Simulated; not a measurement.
# Molecular dynamics of H$_{9}$NSi$_{2}$

Input file:

```yaml
crystal:
  periodic: [false, false, false]
  atoms:
    - { symbol: Si, position_ang: [-1.0945, 0.4732, 0.3728] }
    - { symbol: "N", position_ang: [-0.1512, -1.3445, 0.9566] }
    - { symbol: H, position_ang: [-2.1288, -0.3805, -0.2072] }
    - { symbol: H, position_ang: [-1.1102, 0.7915, 1.801] }
    - { symbol: H, position_ang: [-1.5058, 1.8069, -0.1646] }
    - { symbol: H, position_ang: [0.6101, -0.8712, -0.0345] }
    - { symbol: Si, position_ang: [1.0589, 0.6264, -1.0683] }
    - { symbol: H, position_ang: [0.3755, -1.3796, 1.8192] }
    - { symbol: H, position_ang: [-0.5677, -2.2527, 0.7993] }
    - { symbol: H, position_ang: [2.0861, 1.3556, -0.3171] }
    - { symbol: H, position_ang: [1.8306, -0.3671, -1.8468] }
    - { symbol: H, position_ang: [0.5971, 1.542, -2.1105] }
magnetization:
  spin_polarized: true
basis:
  gaussian: { orbitals: STO-3G }
hamiltonian:
  xc: pbe0
md:
  timestep: 0.5
  n_steps: 150
  ensemble: nve
  temperature: 1000.0
  initial_velocities: maxwell_boltzmann
  seed: 129609
```

Command:

```bash
$ dft run input.yaml --threads 1 --pin off --max-ram 2048MiB --backend cpu --events-out ev --progress --plain --runs-dir out
```

It starts from a rough guess of a transition structure, not a stationary point.

Output, in part (one step line in 6, the closing report, with atoms numbered from 0):

```
md step     0: t =     0.00 fs  T =  1000.0 K  F+E_penalty+E_count = -17177.32594286 eV  E_kin = 1.292600 eV  conserved = -17176.03334287 eV  (23 SCF iters)
md step     6: t =     3.00 fs  T =  1304.6 K  F+E_penalty+E_count = -17177.72598156 eV  E_kin = 1.686273 eV  conserved = -17176.03970844 eV  (26 SCF iters)
md step    12: t =     6.00 fs  T =  1342.2 K  F+E_penalty+E_count = -17177.77248464 eV  E_kin = 1.734986 eV  conserved = -17176.03749846 eV  (25 SCF iters)
md step    18: t =     9.00 fs  T =  1292.8 K  F+E_penalty+E_count = -17177.70152027 eV  E_kin = 1.671076 eV  conserved = -17176.03044474 eV  (26 SCF iters)
md step    24: t =    12.00 fs  T =  1653.3 K  F+E_penalty+E_count = -17178.17527698 eV  E_kin = 2.137094 eV  conserved = -17176.03818336 eV  (26 SCF iters)
md step    30: t =    15.00 fs  T =  1488.7 K  F+E_penalty+E_count = -17177.94622358 eV  E_kin = 1.924316 eV  conserved = -17176.02190760 eV  (26 SCF iters)
md step    36: t =    18.00 fs  T =  2002.6 K  F+E_penalty+E_count = -17178.62179644 eV  E_kin = 2.588571 eV  conserved = -17176.03322557 eV  (26 SCF iters)
md step    42: t =    21.00 fs  T =  1912.6 K  F+E_penalty+E_count = -17178.50693966 eV  E_kin = 2.472184 eV  conserved = -17176.03475606 eV  (26 SCF iters)
md step    48: t =    24.00 fs  T =  2376.9 K  F+E_penalty+E_count = -17179.10748886 eV  E_kin = 3.072343 eV  conserved = -17176.03514556 eV  (24 SCF iters)
md step    54: t =    27.00 fs  T =  2371.0 K  F+E_penalty+E_count = -17179.09744583 eV  E_kin = 3.064781 eV  conserved = -17176.03266521 eV  (22 SCF iters)
md step    60: t =    30.00 fs  T =  1936.5 K  F+E_penalty+E_count = -17178.53810746 eV  E_kin = 2.503105 eV  conserved = -17176.03500246 eV  (26 SCF iters)
md step    66: t =    33.00 fs  T =  1791.5 K  F+E_penalty+E_count = -17178.35141379 eV  E_kin = 2.315749 eV  conserved = -17176.03566447 eV  (26 SCF iters)
md step    72: t =    36.00 fs  T =  1975.9 K  F+E_penalty+E_count = -17178.59762473 eV  E_kin = 2.554064 eV  conserved = -17176.04356058 eV  (21 SCF iters)
md step    78: t =    39.00 fs  T =  1745.7 K  F+E_penalty+E_count = -17178.29666406 eV  E_kin = 2.256521 eV  conserved = -17176.04014265 eV  (26 SCF iters)
md step    84: t =    42.00 fs  T =  1836.0 K  F+E_penalty+E_count = -17178.40515360 eV  E_kin = 2.373229 eV  conserved = -17176.03192483 eV  (26 SCF iters)
md step    90: t =    45.00 fs  T =  2554.6 K  F+E_penalty+E_count = -17179.35125440 eV  E_kin = 3.302016 eV  conserved = -17176.04923840 eV  (23 SCF iters)
md step    96: t =    48.00 fs  T =  2234.0 K  F+E_penalty+E_count = -17178.92874635 eV  E_kin = 2.887662 eV  conserved = -17176.04108446 eV  (26 SCF iters)
md step   102: t =    51.00 fs  T =  2304.3 K  F+E_penalty+E_count = -17179.01178904 eV  E_kin = 2.978530 eV  conserved = -17176.03325934 eV  (26 SCF iters)
md step   108: t =    54.00 fs  T =  2795.3 K  F+E_penalty+E_count = -17179.66207738 eV  E_kin = 3.613204 eV  conserved = -17176.04887337 eV  (25 SCF iters)
md step   114: t =    57.00 fs  T =  2085.3 K  F+E_penalty+E_count = -17178.73282707 eV  E_kin = 2.695416 eV  conserved = -17176.03741143 eV  (25 SCF iters)
md step   120: t =    60.00 fs  T =  1871.0 K  F+E_penalty+E_count = -17178.44914814 eV  E_kin = 2.418483 eV  conserved = -17176.03066526 eV  (26 SCF iters)
md step   126: t =    63.00 fs  T =  2126.8 K  F+E_penalty+E_count = -17178.79248624 eV  E_kin = 2.749124 eV  conserved = -17176.04336269 eV  (26 SCF iters)
md step   132: t =    66.00 fs  T =  1243.9 K  F+E_penalty+E_count = -17177.63429441 eV  E_kin = 1.607914 eV  conserved = -17176.02637993 eV  (25 SCF iters)
md step   138: t =    69.00 fs  T =  2006.5 K  F+E_penalty+E_count = -17178.63272150 eV  E_kin = 2.593626 eV  conserved = -17176.03909519 eV  (26 SCF iters)
md step   144: t =    72.00 fs  T =  1962.0 K  F+E_penalty+E_count = -17178.57202385 eV  E_kin = 2.536135 eV  conserved = -17176.03588911 eV  (23 SCF iters)
md step   150: t =    75.00 fs  T =  1646.5 K  F+E_penalty+E_count = -17178.15858503 eV  E_kin = 2.128245 eV  conserved = -17176.03034025 eV  (22 SCF iters)
Total energy: -17178.15860552 eV, -631.2856849786 hartree
Atom 0 at    -1.348287     1.165935     0.084394 Å, force     3.424688    -0.334391    -1.050928 eV/Å
Atom 1 at     0.707492    -2.537116     1.409943 Å, force     0.568698     2.572472     3.568584 eV/Å
Atom 2 at    -2.176435     0.293865     0.906618 Å, force     0.200096    -0.387597    -0.802092 eV/Å
Atom 3 at    -0.993233     2.150235     1.092200 Å, force    -0.232489     0.384668    -0.538896 eV/Å
Atom 4 at    -1.994000     1.694432    -1.114079 Å, force    -0.463617     0.114927     0.782878 eV/Å
Atom 5 at     0.468472    -2.930478     2.427250 Å, force     0.410278    -0.211191    -3.489065 eV/Å
Atom 6 at     0.856993     0.645154    -1.046671 Å, force    -3.074255    -0.789946     1.635034 eV/Å
Atom 7 at     0.303594    -2.954293     0.617753 Å, force    -5.551338    -1.749819    -1.849705 eV/Å
Atom 8 at     1.530105    -2.956496     1.018578 Å, force     4.559462    -0.606095     1.768255 eV/Å
Atom 9 at     1.779986    -0.285707    -0.394880 Å, force    -0.271601     0.484086    -0.099047 eV/Å
Atom 10 at     0.560622     0.094005    -2.345569 Å, force    -0.051073    -0.152717    -0.045220 eV/Å
Atom 11 at     1.472120     1.888148    -1.335667 Å, force     0.481150     0.675603     0.120202 eV/Å
Dipole moment:    -0.012425    -0.456661     0.034308 e Å
```

All steps were run. The conserved energy stayed within 1.7 meV per atom of its start (net change 0.25 meV per atom), so the integration is sound. The system heated up, since it started high on the potential surface and ran downhill. A run of 0.075 ps of so small a system gives no equilibrium averages. The orbitals stay closed-shell, which can raise the energy where a bond breaks towards radicals; this wasn't checked here. Limits of this set-up: minimal basis.

The step under study would form Si1–Si7, N2–H6 and break Si1–N2, H6–Si7. These pairs go: Si1–Si7 2.60 → 2.53 Å, N2–H6 1.34 → 1.12 Å, Si1–N2 2.13 → 4.44 Å, H6–Si7 1.87 → 5.00 Å. In the last frame they stand as after the step (other bonds may differ from the relaxed reactants and products). It ends as H3N + H6Si2. Pairs count as bonded within 1.25 times the sum of covalent radii (0.12 Å more for H–H).

Last frame:

```xyz
12
Properties=species:S:1:pos:R:3
Si -1.348 1.166 0.084
N 0.708 -2.537 1.410
H -2.176 0.294 0.907
H -0.993 2.150 1.092
H -1.994 1.694 -1.114
H 0.469 -2.930 2.427
Si 0.857 0.645 -1.047
H 0.304 -2.954 0.618
H 1.530 -2.957 1.019
H 1.780 -0.286 -0.395
H 0.561 0.094 -2.346
H 1.472 1.888 -1.336
```

Time of the run: 6.6 min on 1 thread of Arm Neoverse V1, on a shared host, peak memory 0.12 GiB.
